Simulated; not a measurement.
in.yaml

```yaml
crystal:
  periodic: [false, false, false]
  atoms:
    - {symbol: F, position_ang: [0.002337, -0.313170, 2.355946]}
    - {symbol: Ga, position_ang: [0.001504, -0.339193, 0.615325]}
    - {symbol: P, position_ang: [0.049468, -0.357240, -1.560884]}
    - {symbol: H, position_ang: [-0.053309, 1.009602, -1.410387]}
basis:
  gaussian: {orbitals: STO-3G}
correlation: {method: fic_nevpt4_sd, electrons: valence, active_space: {window: {electrons: 2, orbitals: 4}}}
accuracy: high
```

```sh
$ dft run in.yaml --threads 1 --pin off --events-out ev --progress --plain --max-ram 2393MiB
```

**Question.** Roughly how long does this take on 1 thread of Arm Neoverse V2, shared host, and how much host memory?

**Answer.** 5 s wall and 0.11 GiB.

```
515 factors; integrals over basis functions are off by at most 3.0e-8 eV
mean field evaluation 1: about -63572.7515 eV, gradient 2.4e1 eV
mean field evaluation 2: about -63572.8165 eV, gradient 2.4e1 eV
mean field evaluation 4: about -63575.5698 eV, gradient 2.5e0 eV
mean field evaluation 8: about -63575.6511 eV, gradient 2.3e-1 eV
mean field -63575.65221226 eV, -2336.3621256758 hartree, gradient 2.4e-8 eV, S^2 0.000000; 0 other end points of the search recorded, 0 dependent functions left out; unrestricted orbitals would lower it
reference -63575.65221226 eV, -2336.3621256758 hartree; 28, 28 occupied and 5, 5 virtual orbitals, 515 factors
state -63576.55382529 eV, -2336.3952593436 hartree
state -63576.55382529 eV, -2336.3952593436 hartree; corrected -63580.43546132 eV, -2336.5379068366 hartree
Total energy: -63580.43546132 eV, -2336.5379068366 hartree
```
